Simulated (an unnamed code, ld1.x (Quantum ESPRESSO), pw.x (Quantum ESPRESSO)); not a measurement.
## pw.x on bcc At: one setting changed

Potential: ultrasoft, ld1.x (Quantum ESPRESSO) 7.5, LDA (PW92); core [Xe] 4f14, reference 5d10 6s2 6p5; waves: 6s (bound): rcut 1.70, rcutus 1.95 bohr; 6s channel at 2.15 Ry: rcut 1.70, rcutus 1.95 bohr; 6p (bound): rcut 1.65, rcutus 2.00 bohr; 6p channel at 0.1 Ry: rcut 1.65, rcutus 2.00 bohr; 5d (bound): rcut 1.75, rcutus 2.10 bohr; 5d channel at 1.25 Ry: rcut 1.75, rcutus 2.10 bohr; local part: all-electron potential smoothed inside 1.45 bohr (lloc = -2); core correction: a·sin(br)/r model core inside 1.70 bohr; augmentation: PSQ, inside the norm-conserving radii.

The reference run (k-mesh 11³, cutoffs 55/440 Ry, Fermi–Dirac 0.01 Ry, mixing_beta 0.4, conv_thr 1e-9, no spin) gives -0.25 GPa at 36.165 Å³/atom, where all-electron LAPW gives -0.14 GPa. This run, with its own iteration cap, changes k-mesh shift to 1.

```
&control
  calculation='scf', prefix='x', pseudo_dir='./', outdir='./tmp', tstress=.true., disk_io='none'
/
&system
  ibrav=0, nat=1, ntyp=1, ecutwfc=55, ecutrho=440, nbnd=17,
  occupations='smearing', smearing='fd', degauss=0.01
/
&electrons
  conv_thr=1e-09, mixing_beta=0.4, electron_maxstep=50
/
ATOMIC_SPECIES
At 1.0 At.UPF
CELL_PARAMETERS angstrom
  -2.08325689 2.08325689 2.08325689
  2.08325689 -2.08325689 2.08325689
  2.08325689 2.08325689 -2.08325689
ATOMIC_POSITIONS crystal
At 0.0000 0.0000 0.0000
K_POINTS automatic
11 11 11 1 1 1
```

```bash
pw.x < At.scf.in > At.scf.out
```

Task: How does the run end?

Result: It converges in 8 iterations; the free energy moves by -4.9 meV/atom and the pressure by -0.11 GPa.

```
Message from routine setup:
     using ibrav=0 with symmetry is DISCOURAGED, use correct ibrav instead
     lattice parameter (alat)  =       6.8187  a.u.
     unit-cell volume          =     244.0535 (a.u.)^3
     number of electrons       =        17.00
     number of Kohn-Sham states=           17
     kinetic-energy cutoff     =      55.0000  Ry
     charge density cutoff     =     440.0000  Ry
     scf convergence threshold =      1.0E-09
     Exchange-correlation= PW
     number of k points=    56  Fermi-Dirac smearing, width (Ry)=  0.0100
     iteration #  1     ecut=    55.00 Ry     beta= 0.40
     c_bands:  1 eigenvalues not converged
     c_bands:  1 eigenvalues not converged
     c_bands:  1 eigenvalues not converged
     [... 10 repeated lines left out ...]
     total energy              =    -197.51303899 Ry
     estimated scf accuracy    <       0.00119797 Ry
     iteration #  2     ecut=    55.00 Ry     beta= 0.40
     total energy              =    -197.51306674 Ry
     estimated scf accuracy    <       0.00022941 Ry
     iteration #  3     ecut=    55.00 Ry     beta= 0.40
     total energy              =    -197.51308413 Ry
     estimated scf accuracy    <       0.00002101 Ry
     [... 2 iterations left out ...]
     iteration #  6     ecut=    55.00 Ry     beta= 0.40
     total energy              =    -197.51308712 Ry
     estimated scf accuracy    <          4.2E-09 Ry
     iteration #  7     ecut=    55.00 Ry     beta= 0.40
     [... 1 repeated lines left out ...]
     total energy              =    -197.51308712 Ry
     estimated scf accuracy    <       0.00000002 Ry
     iteration #  8     ecut=    55.00 Ry     beta= 0.40
     the Fermi energy is     9.1975 ev
!    total energy              =    -197.51308712 Ry
     estimated scf accuracy    <          3.4E-10 Ry
     smearing contrib. (-TS)   =      -0.00581750 Ry
     The total energy is F=E-TS. E is the sum of the following terms:
     one-electron contribution =     -94.30233372 Ry
     hartree contribution      =      51.65023666 Ry
     xc contribution           =     -21.27682434 Ry
     ewald contribution        =    -133.57834821 Ry
     convergence has been achieved in   8 iterations
          total   stress  (Ry/bohr**3)                   (kbar)     P=       -3.66
     Message from routine punch:
     Nothing written, as per user request (disk_io='none')
```

The run took about 36 s on one core of a shared host (Neoverse-V1, 64 threads, 503 GiB, load 39).
